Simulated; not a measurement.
# 2H MoS2: smallest direct gap on the k points sampled by level of theory

No measured gap is used here.

```csv
level (code),value (eV),cell (Å³/atom)
LDA,___,16.99
BLYP,1.70,17.72
PBE,1.71,17.72
PBE-D4,1.69,17.46
r²SCAN+rVV10,1.74,18.07
```

Problem. Some entries are withheld; supply them.

Solution. 
- LDA, value (eV): 1.76

At these levels the smallest gap is indirect and lower: LDA 0.71, BLYP 0.86, PBE 0.85, PBE-D4 0.81, r²SCAN+rVV10 1.01 eV. Computed values are for a static lattice. Spin–orbit coupling is included only where a level's name says +SOC; with heavier elements it mostly lowers gaps and can invert bands. The crystal itself was run without spin with LDA, BLYP, PBE, PBE-D4, r²SCAN+rVV10; a magnetic state was not tried in these runs. LDA: LDA has no dispersion term either, though it tends to give short spacings of layers, chains or molecules. Values are at the level's own relaxed cell; BLYP at the measured cell; PBE at the measured cell. Cutoffs differ between the levels. The program's density-functional and Hartree–Fock values are scalar-relativistic unless marked +SOC, with PAW data made under PBE.
